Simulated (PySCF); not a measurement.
Compound: 1,3,5-trioxane, C3H6O3.
Z-matrix (Å and degrees, PBE0-D3(BJ)/def2-TZVP geometry), rows numbered from 1:
```
C 
O   1  1.3985
C   2  1.3983  1  109.51
O   3  1.3988  2  111.47  1    57.41
C   4  1.3983  3  109.50  2   -57.42
O   1  1.3981  2  111.49  3   -57.41
H   1  1.0881  2  107.85  3  -175.65
H   1  1.1052  2  109.47  3    63.88
H   3  1.1051  2  109.48  1   -63.85
H   3  1.0880  2  107.84  1   175.60
H   5  1.1050  4  109.48  3   -63.83
H   5  1.0880  4  107.86  3   175.61
```

Linear response at PBE0/aug-cc-pVTZ (PySCF, frozen core in the response, non-relativistic). Geometry: PBE0-D3(BJ)/def2-TZVP, one conformer, isolated molecule.

Static isotropic polarisability: 48.32 au (7.16 Å³), principal values 44.0, 50.5, 50.5 au.

(1) What is the polarisability at 1064 nm and at the sodium D line?

(2) What is the isotropic C6 coefficient between two such molecules, C6 = (3/π)∫α(iω)² dω?

(3) Which effective excitation energy ω̄ makes London's formula C6 = (3/4)α²ω̄ exact here?

(4) How many electrons N does the Slater–Kirkwood formula C6 = (3/4)·√N·α^(3/2) need to give this C6?

(5) How anisotropic is the static polarisability, by Δα² = ½[(α1 − α2)² + (α2 − α3)² + (α3 − α1)²]?

(6) What n − 1 at the D line would an ideal gas of it have at 273.15 K and 1 atm (2.6868 × 10¹⁹ cm⁻³), by n − 1 = 2π·N·α′?

(7) The lowest 10 singlets have (eV, f): 7.18, 0.060; 7.56, 0.000; 7.56, 0.000; 7.68, 0.072; 7.77, 0.014; 7.77, 0.014; 8.09, 0.004; 8.09, 0.004; 8.19, 0.000; 8.20, 0.000. What share of the static polarisability do they carry in the sum over states α = Σ f/ω²?

(8) What three-body coefficient follows from the one-pole estimate C9 = (3/4)·α·C6?

Results:

(1) 48.62 au at 1064 nm (+0.6 %), 49.33 au at 589.3 nm (+2.1 %). The rise at 589.3 nm is 3.34 times that at 1064 nm; a pure ω² law gives 3.26. The lowest singlet lies at 173 nm, shorter than both wavelengths.

(2) 1149 au (Eh·bohr⁶) by a ten-point quadrature over imaginary frequencies, which is 687 eV·Å⁶ or 66.2 J·nm⁶/mol.

(3) ω̄ = 4·C6/(3α²) = 0.656 Eh = 17.9 eV. A one-pole form α(ω) = α/(1 − ω²/ω̄²) fitted to the 1064 nm value gives 14.8 eV.

(4) N = (4·C6/3)²/α³ = 20.8; the species has 48 electrons in all.

(5) Δα = 6.4 au, or 0.13 of the isotropic value.

(6) 12.34 × 10⁻⁴, a formal value whether or not that pressure can be reached.

(7) 2.22 au, 4.6 % of α; the largest term, 0.90 au, is that of the state at 7.68 eV. Their oscillator strengths add up to 0.17. Higher states carry the rest.

(8) 41600 au. This is an estimate from the two numbers above, not a computed integral.

Timing: the TDDFT PBE0/aug-cc-pVTZ run behind this (12 atoms in its input) took 28 s on 2 threads of AMD EPYC 9R45, with a peak memory of 1.9 GiB. The host was shared with other jobs.
